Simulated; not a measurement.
Nudged elastic band run: BH₃O

The input (input.yaml):

```yaml
crystal:
  periodic: [false, false, false]
  atoms:
    - { symbol: B, position_ang: [0.363692, -0.015379, 0.074728] }
    - { symbol: O, position_ang: [0.578199, -0.116913, 1.401545] }
    - { symbol: H, position_ang: [-0.234776, -0.208674, 1.914602] }
    - { symbol: H, position_ang: [1.347252, 0.101551, -0.611911] }
    - { symbol: H, position_ang: [-0.756868, -0.041983, -0.382365] }
basis:
  gaussian: { orbitals: cc-pVDZ }
hamiltonian:
  xc: cam_b3lyp
  dispersion: d4
neb:
  order_check: false
  images: 7
  f_tol: 0.05
  max_iterations: 60
  initial_path: linear
  final_atoms:
    - { symbol: B, position_ang: [-0.07582346, 0.02796605, -0.66160636] }
    - { symbol: O, position_ang: [0.65754072, -0.03435902, 0.80165646] }
    - { symbol: H, position_ang: [0.32573952, -0.18117998, 1.71102962] }
    - { symbol: H, position_ang: [1.62317561, -0.01470028, 0.76494453] }
    - { symbol: H, position_ang: [-1.23313339, -0.07912477, -0.21942525] }
```

Run as:

```bash
$ dft run input.yaml --threads 1 --pin off --max-ram 2048MiB --backend cpu --events-out ev --progress --plain --runs-dir out
```

Output, in part (warnings, iteration lines, the closing report on the highest movable image, with atoms numbered from 0):

```
NEB end point (image 0): max|allowed force component| = 1.417e-2 eV/Å (the criterion of neb.relax_end_points is 1.000e-2)
NEB end point (image 8): max|allowed force component| = 6.949e-3 eV/Å (the criterion of neb.relax_end_points is 1.000e-2)
NEB iter   1: max|band force component| = 3.510e0 eV/Å  barrier→ = 5.4704 eV  barrier← = 0.6276 eV  Δτ_max = 0.1057 Å  (203 SCF iters)
NEB iter   2: max|band force component| = 1.511e0 eV/Å  barrier→ = 5.3026 eV  barrier← = 0.4598 eV  Δτ_max = 0.1523 Å  (170 SCF iters)
NEB iter   3: max|band force component| = 1.104e0 eV/Å  barrier→ = 5.1524 eV  barrier← = 0.3096 eV  Δτ_max = 0.1931 Å  (200 SCF iters)
NEB iter   4: max|band force component| = 1.634e0 eV/Å  barrier→ = 5.2981 eV  barrier← = 0.4553 eV  Δτ_max = 0.0983 Å  (200 SCF iters)
NEB iter   5: max|band force component| = 9.723e-1 eV/Å  barrier→ = 5.1405 eV  barrier← = 0.2978 eV  Δτ_max = 0.0667 Å  (178 SCF iters)
NEB iter   6: max|band force component| = 6.199e-1 eV/Å  barrier→ = 5.1010 eV  barrier← = 0.2583 eV  Δτ_max = 0.0184 Å  (174 SCF iters)
NEB iter   7: max|band force component| = 5.943e-1 eV/Å  barrier→ = 5.0908 eV  barrier← = 0.2481 eV  CI = image 6  Δτ_max = 0.0986 Å  (171 SCF iters)
NEB iter   8: max|band force component| = 4.746e-1 eV/Å  barrier→ = 5.1490 eV  barrier← = 0.3062 eV  CI = image 6  Δτ_max = 0.0412 Å  (190 SCF iters)
NEB iter   9: max|band force component| = 4.008e-1 eV/Å  barrier→ = 5.1466 eV  barrier← = 0.3038 eV  CI = image 6  Δτ_max = 0.0221 Å  (173 SCF iters)
NEB iter  10: max|band force component| = 5.324e-2 eV/Å  barrier→ = 5.1469 eV  barrier← = 0.3042 eV  CI = image 6  Δτ_max = 0.0055 Å  (169 SCF iters)
NEB iter  11: max|band force component| = 2.630e-2 eV/Å  barrier→ = 5.1468 eV  barrier← = 0.3040 eV  CI = image 6  Δτ_max = 0.0000 Å  (329 SCF iters)
Total energy: -2766.73537645 eV, -101.6756497240 hartree
Atom 0 at     0.053652     0.020070    -0.440573 Å, force     0.003609    -0.011523     0.007819 eV/Å
Atom 1 at     0.671321     0.255307     1.024219 Å, force    -0.006225     0.002209    -0.004442 eV/Å
Atom 2 at     0.339762    -0.297429     1.764424 Å, force     0.008443    -0.003560    -0.005636 eV/Å
Atom 3 at     1.382948    -0.142396     0.330570 Å, force    -0.006395     0.004725     0.004632 eV/Å
Atom 4 at    -1.150183    -0.116950    -0.282042 Å, force     0.000568     0.008150    -0.002373 eV/Å
Dipole moment:    -0.032785    -0.212702     0.751199 e Å
```

The run converged. Neighbouring images differ by up to 1.5 eV, so the band resolves the path poorly. Another band between the same ends (7 images) ends at a top of the same energy, where a vibrational analysis finds 1 clearly imaginary mode. The orbitals stay closed-shell, which can raise the energy where a bond breaks towards radicals; this wasn't checked here.

Final band (atoms are numbered from 1 in the order of the input):

```tsv
image	path coordinate (Å)	energy (kcal/mol)	B1–H4 (Å)	O2–H4 (Å)
0	0.00	0.0	1.21	2.17
1	0.27	3.8	1.20	2.08
2	0.54	15.0	1.20	1.96
3	0.81	35.7	1.20	1.78
4	1.08	69.9	1.24	1.54
5	1.35	105.6	1.35	1.30
6	1.63	118.7	1.55	1.07
7	2.00	113.5	1.96	0.97
8	2.37	111.7	2.22	0.97
```

Time of the run: 62 s on 1 thread of Arm Neoverse V1, with other jobs on the host, peak memory 0.086 GiB.
